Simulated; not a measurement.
How far a parabola holds: energy against volume of cubic ReO3

Results of PBEsol (plane waves, PAW) for cubic ReO3. Numerical settings: plane-wave cutoff 520 eV, 14×14×14 k mesh, Fermi–Dirac smearing 0.05 eV, no spin polarisation, scalar-relativistic PAW data made under PBE. The cell has no free parameter but its volume, all volumes share cutoff and mesh, and the runs aren't spin-polarised. Energies are free energies at the run's smearing, counted from the lowest row; static lattice.

| V (Å³/atom) | E (meV/atom) |
|---|---|
| 12.357 | ? |
| 12.620 | 18.35 |
| 12.883 | 4.42 |
| 13.146 | 0.00 |
| 13.409 | 4.10 |
| 13.672 | 15.81 |

Fit E of the 5 rows that show it with a parabola. With u = V - 13.1, the rows have u = -0.4800, -0.2170, 0.0460, 0.3090, 0.5720. Least squares gives E = 0.218 - 7.735·u + 61.754·u². Residuals (row less fit): 0.191, -0.384, 0.007, 0.376, -0.189; standard error 0.425 (degrees of freedom: 2). The fitted curve has its minimum at V = 13.2, where E = -0.02. Its curvature is d²E/dV² = 2 × 61.754 meV/Å⁶, so B = V0·d²E/dV² × 0.1602 = 260 GPa.

**Question.** What does the fit predict for E at V = 12.357, and how far is the calculated value from it?

**Answer.** u = -0.7430, so E = 0.218 - 7.735 × (-0.7430) + 61.754 × (-0.7430)² = 40.056 meV/atom. The calculation gives 42.93 meV/atom, 2.874 meV/atom above the prediction (6.7 % of the range of E in the table). The row lies outside the fitted rows, so this is an extrapolation. From the scatter of the fitted rows alone, a prediction at this place has a standard error of 1.006 meV/atom, so the miss is 2.9 times that.

The residuals are curvature that a parabola lacks, not noise. A solid that stiffens under compression and softens on expansion lies above the parabola at the compressed end and under it at the expanded end, as this row does. A third-order Birch-Murnaghan fit to the whole scan has B0 = 259 GPa. Only scans are tabulated whose curvature falls smoothly with volume, and where the parabola meets the shown rows within 5 % of their range and misses the end by 0.1 meV or more.

Spin–orbit coupling is not included.

The program is a first-principles code.
